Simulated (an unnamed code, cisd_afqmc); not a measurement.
System: PH₃, charge 0, singlet. PH3 (SMILES P).
B3LYP-D3(BJ)/def2-TZVP minimum from the unnamed code:
```xyz
4

P      0.0029     0.0016     0.1282
H     -0.0038     1.1839    -0.6561
H      1.0120    -0.6137    -0.6568
H     -1.0521    -0.5944    -0.6098
```

Atomisation energy term by term, kcal/mol (programs: unnamed code, cisd_afqmc). Open shells are spin-unrestricted; no spin-orbit coupling. Correlated methods leave the cores frozen. Rows without X2C or -DK are non-relativistic. The Monte Carlo rows (phaseless AFQMC, CISD trial, step 0.005/hartree) carry one-sigma bars that omit the constraint's bias. Outlying blocks are dropped, and bars are widened where a walk drifts. Over all cases where full CI ran beside it in this data, AFQMC minus full CI had a median of +0.1 mEh and passed +0.4 mEh in a tenth of the cases. CBS(X,Y): correlation extrapolated as X^-3, Hartree-Fock from the larger set (Q,5: extrapolated as (X+1)exp(-9√X)). A bracket is a step between two methods taken in the basis named. 'core' is core correlation in cc-pwCVTZ (1s frozen past Ne), 'X2C' scalar relativity in cc-pVTZ-DK, both at CCSD(T). Where a partner has so few electrons that a lower coupled-cluster level is exact, that level stands in.

| term | basis | kcal/mol |
|---|---|---|
| Hartree-Fock | CBS(cc-pV(Q+d)Z,cc-pV(5+d)Z) | 172.74 |
| CCSD correlation | CBS(cc-pV(Q+d)Z,cc-pV(5+d)Z) | 66.95 |
| (T) | CBS(cc-pV(Q+d)Z,cc-pV(5+d)Z) | 2.04 |
| CCSDT(Q) - CCSD(T) | cc-pV(Q+d)Z | 0.15 |
| CCSDTQ - CCSDT(Q) | cc-pV(D+d)Z | 0.00 |
| core correlation | cc-pwCVTZ | 0.38 |
| scalar relativity | X2C, cc-pVTZ-DK | -0.44 |
| minus zero-point energy | B3LYP-D3(BJ)/def2-TZVP, harmonic | -14.99 |
| sum: D0 |  | 226.8 |

The step beyond CCSD(T) by other levels: CCSDTQ in cc-pV(D+d)Z 0.25; AFQMC/CISD in cc-pV(D+d)Z 0.25 ± 0.04; CCSDT(Q) in cc-pV(D+d)Z 0.25; AFQMC/CISD in cc-pV(T+d)Z 0.26 ± 0.09; CCSDT(Q) in cc-pV(T+d)Z 0.13 kcal/mol.
